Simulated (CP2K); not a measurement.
# One shape, several levels: quartet CH4FSi

Aim: a comparison of 3 runs (AM1, PM3, PM6) of quartet CH4FSi. 

Program for the calculation: CP2K 2026.2.

3 further runs of the same task are left out: 1 that didn't finish, 2 set aside as unsound or not needed.

## (1) The system as given

CH4FSi has 7 atoms, charge 0, and is taken as a quartet. As SMILES of the parent species, `C[SiH]F`. The coordinates come from a PBE0-D4/def2-TZVP relaxation. That shape belongs to the parent species and isn't relaxed for this state.

Bond lengths: C1–Si2 1.864 Å, Si2–F3 1.609 Å, C1–H4 1.091 Å, C1–H5 1.093 Å, C1–H6 1.094 Å, Si2–H7 1.494 Å. Angles: C1–Si2–F3 108.7°, C1–Si2–H7 111.7°, F3–Si2–H7 106.7°, Si2–C1–H4 111.5°, Si2–C1–H5 109.9°, Si2–C1–H6 110.0°, H4–C1–H5 108.4°, H4–C1–H6 108.5°, H5–C1–H6 108.5°.

## (2) A single-point energy at AM1 (run 1)

molecule.xyz

```xyz
7

C     -0.653500     0.389500    -0.298000
Si     0.917400    -0.594100    -0.104100
F      0.640700    -1.812800     0.909600
H     -1.444900    -0.207800    -0.754100
H     -0.470200     1.260900    -0.931700
H     -1.000700     0.738300     0.679600
H      2.011300     0.226000     0.498700
```

qs.inp

```
&GLOBAL
  PROJECT_NAME qs
  RUN_TYPE ENERGY
  PRINT_LEVEL MEDIUM
&END GLOBAL
&FORCE_EVAL
  METHOD Quickstep
  &DFT
    MULTIPLICITY 4
    SPIN_POLARIZED T
    &QS
      METHOD AM1
      EPS_DEFAULT 1.0E-10
      &SE
        &COULOMB
          CUTOFF [angstrom] 50
          RC_RANGE [angstrom] 0
        &END COULOMB
        &EXCHANGE
          CUTOFF [angstrom] 50
          RC_RANGE [angstrom] 0
        &END EXCHANGE
      &END SE
    &END QS
    &POISSON
      PERIODIC NONE
      POISSON_SOLVER ANALYTIC
    &END POISSON
    &SCF
      SCF_GUESS ATOMIC
      EPS_SCF 1.0E-07
      MAX_SCF 80
      &DIAGONALIZATION
        ALGORITHM STANDARD
      &END DIAGONALIZATION
      &MIXING
        METHOD DIRECT_P_MIXING
        ALPHA 0.4
      &END MIXING
    &END SCF
    &PRINT
      &MOMENTS
        PERIODIC F
        REFERENCE COM
        MAX_MOMENT 1
      &END MOMENTS
      &MO ON
        ENERGIES T
        OCCUPATION_NUMBERS T
        NDIGITS 6
        &EACH
          QS_SCF 0
        &END EACH
        ADD_LAST NUMERIC
      &END MO
      &HIRSHFELD OFF
      &END HIRSHFELD
    &END PRINT
  &END DFT
  &SUBSYS
    &CELL
      ABC 11.5 11.1 9.8
      PERIODIC NONE
    &END CELL
    &TOPOLOGY
      COORD_FILE_NAME molecule.xyz
      COORD_FILE_FORMAT XYZ
      &CENTER_COORDINATES
      &END CENTER_COORDINATES
    &END TOPOLOGY
  &END SUBSYS
&END FORCE_EVAL
```

The run is started by

```
OMP_NUM_THREADS=1 cp2k.psmp -i qs.inp > qs.out 2>&1
```

What it wrote:

```text
CP2K| version string:                                       CP2K version 2026.2
[...]
 GLOBAL| Method name                                                        CP2K
[...]
 GLOBAL| Run type                                                         ENERGY
[...]
                             - Atoms:                                          7
[...]
                             - Spherical basis functions:                     16
[...]
 Number of electrons:                                                         11
[...]
     1 P_Mix/Diag. 0.40E+00    0.0     0.39509068       -23.8632236454 -2.39E+01
[...]
    25 DIIS/Diag.  0.11E-06    0.0     0.00000008       -27.5217549485 -3.52E-13
  *** SCF run converged in    25 steps ***
  Core-core repulsion energy [eV]:                            840.73824988550530
  Core Hamiltonian energy [eV]:                             -1225.66302685116125
  Two-electron integral energy [eV]:                         -727.96052268795040
  Electronic energy [eV]:                                   -1589.64328819513639
  Total energy [eV]:                                         -748.90503830963110
  Atomic reference energy [eV]:                               749.66112645691862
  Heat of formation [kcal/mol]:                                17.43580826709146
[...]
 SE_DIPOLE| Moment [Debye]          1.36708705      -1.59901849       1.51613250
 SE_DIPOLE| Derivative [a.u.]       0.00000000       0.00000000       0.00000000
 ENERGY| Total FORCE_EVAL ( QS ) energy [hartree]            -27.521754948497055
[...]
```

It took 0.91 s on 1 thread of INTEL XEON PLATINUM 8581C at 2.10GHz (Emerald Rapids), shared host; peak memory 0.23 GiB.

## (3) The energy at PM3 (run 2)

gas.inp

```
&global
  project gas
  run_type ENERGY
  print_level MEDIUM
&end global
&force_eval
  method QUICKSTEP
  &dft
    charge 0
    multiplicity 4
    uks T
    &qs
      method PM3
      eps_default 1.0E-10
      &se
        &coulomb
          cutoff [angstrom] 50
          rc_range [angstrom] 0
        &end coulomb
        &exchange
          cutoff [angstrom] 50
          rc_range [angstrom] 0
        &end exchange
      &end se
    &end qs
    &poisson
      periodic NONE
      poisson_solver ANALYTIC
    &end poisson
    &scf
      scf_guess ATOMIC
      eps_scf 1.0E-06
      max_scf 40
      &ot ON
        minimizer DIIS
        preconditioner FULL_SINGLE_INVERSE
      &end ot
      &outer_scf
        eps_scf 1.0E-06
        max_scf 10
      &end outer_scf
    &end scf
    &print
      &moments
        periodic F
        reference COM
        max_moment 1
      &end moments
      &mo_cubes
        nlumo 3
        nhomo -1
        write_cube F
      &end mo_cubes
      &hirshfeld OFF
      &end hirshfeld
    &end print
  &end dft
  &subsys
    &cell
      abc [angstrom] 13.5 13.1 11.8
      periodic NONE
    &end cell
    &coord
      C     -0.653500     0.389500    -0.298000
      Si     0.917400    -0.594100    -0.104100
      F      0.640700    -1.812800     0.909600
      H     -1.444900    -0.207800    -0.754100
      H     -0.470200     1.260900    -0.931700
      H     -1.000700     0.738300     0.679600
      H      2.011300     0.226000     0.498700
    &end coord
    &topology
      &center_coordinates
      &end center_coordinates
    &end topology
  &end subsys
&end force_eval
```

The run is started by

```
OMP_NUM_THREADS=1 cp2k.psmp gas.inp > gas.out
```

What it wrote:

```text
CP2K| version string:                                       CP2K version 2026.2
[...]
 GLOBAL| Method name                                                        CP2K
[...]
 GLOBAL| Run type                                                         ENERGY
[...]
                             - Atoms:                                          7
[...]
                             - Spherical basis functions:                     16
[...]
 Number of electrons:                                                         11
[...]
     1 OT DIIS     0.80E-01    0.0     0.15361080       -22.4514742527 -2.25E+01
[...]
    29 OT DIIS     0.80E-01    0.0     0.00000083       -25.3352320813 -1.31E-10
  *** SCF run converged in    29 steps ***
  Core-core repulsion energy [eV]:                            750.69363885615746
  Core Hamiltonian energy [eV]:                             -1135.30084364024833
  Two-electron integral energy [eV]:                         -609.59904094876879
  Electronic energy [eV]:                                   -1440.10036411463284
  Total energy [eV]:                                         -689.40672525847526
  Atomic reference energy [eV]:                               690.79588345691843
  Heat of formation [kcal/mol]:                                32.03475161938096
[...]
 SE_DIPOLE| Moment [Debye]          1.18657693      -1.41387800       0.97244653
 SE_DIPOLE| Derivative [a.u.]       0.00000000       0.00000000       0.00000000
 *** WARNING in qs_scf_post_se.F:140 :: Printing of MO cube files not ***
 *** implemented for Semi-Empirical method.                           ***
 ENERGY| Total FORCE_EVAL ( QS ) energy [hartree]            -25.335232081273588
[...]
```

It took 1.8 s on 1 thread of INTEL XEON PLATINUM 8581C at 2.10GHz (Emerald Rapids), shared host; peak memory 0.23 GiB.

## (4) The energy at PM6 (run 3)

calc.inp

```
&GLOBAL
  PROJECT_NAME calc
  RUN_TYPE ENERGY
  PRINT_LEVEL MEDIUM
&END GLOBAL
&FORCE_EVAL
  METHOD QUICKSTEP
  &DFT
    CHARGE 0
    MULTIPLICITY 4
    UNRESTRICTED_KOHN_SHAM T
    &QS
      METHOD PM6
      EPS_DEFAULT 1.0E-10
      &SE
        &COULOMB
          CUTOFF [angstrom] 50
          RC_RANGE [angstrom] 0
        &END COULOMB
        &EXCHANGE
          CUTOFF [angstrom] 50
          RC_RANGE [angstrom] 0
        &END EXCHANGE
      &END SE
    &END QS
    &POISSON
      PERIODIC NONE
      POISSON_SOLVER ANALYTIC
    &END POISSON
    &SCF
      SCF_GUESS ATOMIC
      EPS_SCF 1.0E-07
      MAX_SCF 150
      &DIAGONALIZATION
        ALGORITHM STANDARD
      &END DIAGONALIZATION
      &MIXING
        METHOD DIRECT_P_MIXING
        ALPHA 0.4
      &END MIXING
    &END SCF
    # extra output
    &PRINT
      &MOMENTS
        PERIODIC F
        REFERENCE COM
        MAX_MOMENT 1
      &END MOMENTS
      &MO ON
        ENERGIES T
        OCCUPATION_NUMBERS T
        NDIGITS 6
        &EACH
          QS_SCF 0
        &END EACH
        ADD_LAST NUMERIC
      &END MO
      &HIRSHFELD OFF
      &END HIRSHFELD
    &END PRINT
  &END DFT
  &SUBSYS
    # box in angstrom
    &CELL
      ABC [angstrom] 13.5 13.1 11.8
      PERIODIC NONE
    &END CELL
    &COORD
      C     -0.653500     0.389500    -0.298000
      Si     0.917400    -0.594100    -0.104100
      F      0.640700    -1.812800     0.909600
      H     -1.444900    -0.207800    -0.754100
      H     -0.470200     1.260900    -0.931700
      H     -1.000700     0.738300     0.679600
      H      2.011300     0.226000     0.498700
    &END COORD
    &TOPOLOGY
      &CENTER_COORDINATES
      &END CENTER_COORDINATES
    &END TOPOLOGY
  &END SUBSYS
&END FORCE_EVAL
```

The run is started by

```
OMP_NUM_THREADS=1 cp2k.psmp -i calc.inp > calc.out 2>&1
```

What it wrote:

```text
CP2K| version string:                                       CP2K version 2026.2
[...]
 GLOBAL| Method name                                                        CP2K
[...]
 GLOBAL| Run type                                                         ENERGY
[...]
                             - Atoms:                                          7
[...]
                             - Spherical basis functions:                     21
[...]
 Number of electrons:                                                         11
[...]
     1 P_Mix/Diag. 0.40E+00    0.0     0.42882017       -22.5345335730 -2.25E+01
[...]
    45 DIIS/Diag.  0.72E-07    0.0     0.00000010       -26.3256703129 -1.39E-13
  *** SCF run converged in    45 steps ***
  Core-core repulsion energy [eV]:                            779.22417311703873
  Core Hamiltonian energy [eV]:                             -1190.95830619792741
  Two-electron integral energy [eV]:                         -609.24757417055423
  Electronic energy [eV]:                                   -1495.58209328320459
  Total energy [eV]:                                         -716.35792016616585
  Atomic reference energy [eV]:                               718.74256295691862
  Heat of formation [kcal/mol]:                                54.99117349508557
[...]
 SE_DIPOLE| Moment [Debye]          2.33543904      -3.39665811       0.37459976
 SE_DIPOLE| Derivative [a.u.]       0.00000000       0.00000000       0.00000000
 ENERGY| Total FORCE_EVAL ( QS ) energy [hartree]            -26.325670312925560
[...]
```

Run time: 0.93 s. Hardware: 1 thread of INTEL XEON PLATINUM 8581C at 2.10GHz (Emerald Rapids), shared host; peak memory 0.23 GiB.

## (5) The series

| run | level | SCF convergence threshold | iteration cap | energy (Eh) | dipole moment (D) | HOMO energy (eV) | heat of formation (kcal/mol) | wall time |
| --- | --- | --- | --- | --- | --- | --- | --- | --- |
| 1 | AM1 | 1e-07 | 80 | -27.521755 | 2.59 | -7.01 | 17.4 | 0.91 s |
| 2 | PM3 | 1e-06 | 40 | -25.335232 | 2.09 | – | 32.0 | 1.8 s |
| 3 | PM6 | 1e-07 | 150 | -26.325670 | 4.14 | -5.52 | 55.0 | 0.93 s |

## (6) What came out

```
                                 quantity          value
                      run 3: total energy   -26.32567 Eh
                     run 3: dipole moment         4.14 D
run 3: HOMO energy (highest over α and β)       -5.52 eV
                 run 3: heat of formation  55.0 kcal/mol
```

The dipole moment (its size) runs from 2.09 D (PM3) to 4.14 D (PM6). Force-field and semi-empirical energies have zeros of their own, so their totals don't compare. All runs together took 3.7 s, the longest 1.8 s.
